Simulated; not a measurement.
Input file:

```yaml
crystal:
  periodic: [false, false, false]
  atoms:
    - {symbol: N, position_ang: [0.000000, 0.000000, 0.000000]}
    - {symbol: C, position_ang: [0.000000, 0.000000, 0.948000]}
basis:
  gaussian: {orbitals: 6-31G}
magnetization: {spin_polarized: true, initial_magnetization: 1}
hamiltonian: {xc: {name: r2SCAN}}
output: {forces: true}
```

```sh
$ dft run in.yaml --threads 1 --pin off --events-out ev --progress --plain --max-ram 2393MiB
```

The program prints:

```
259 factors; integrals over basis functions are off by at most 1.4e-4 eV
mean field evaluation 1: about -2510.3519 eV, gradient 3.5e1 eV
mean field evaluation 2: about -2484.6895 eV, gradient 7.8e1 eV
mean field evaluation 4: about -2515.2020 eV, gradient 4.1e0 eV
mean field evaluation 8: about -2515.2763 eV, gradient 4.4e-2 eV
mean field evaluation 16: about -2515.2763 eV, gradient 4.3e-6 eV
a density is far from that of the atoms, so the factors are made again for it
278 factors; integrals over basis functions are off by at most 2.7e-5 eV
mean field -2515.27625724 eV, -92.4346975382 hartree, gradient 9.5e-6 eV, S^2 0.758260; 0 other end points of the search recorded, 0 dependent functions left out
the calculation of the forces begins
reference -2515.27626052 eV, -92.4346976586 hartree; 7, 6 occupied and 11, 12 virtual orbitals, 278 factors
Total energy: -2515.27626052 eV, -92.4346976586 hartree
Atom 0 at     0.000000     0.000000     0.000000 Å, force    -0.000000     0.000000   -57.350860 eV/Å
Atom 1 at     0.000000     0.000000     0.948000 Å, force     0.000000    -0.000000    57.350860 eV/Å
Dipole moment:    -0.000000     0.000000     0.358267 e Å
```

Forces (eV/Å):
```
N     0.000   0.000 -57.351
C     0.000   0.000  57.351
```

Ran on 1 thread of Arm Neoverse V1, shared host: 1.3 s wall, 0.08 GiB peak host memory.
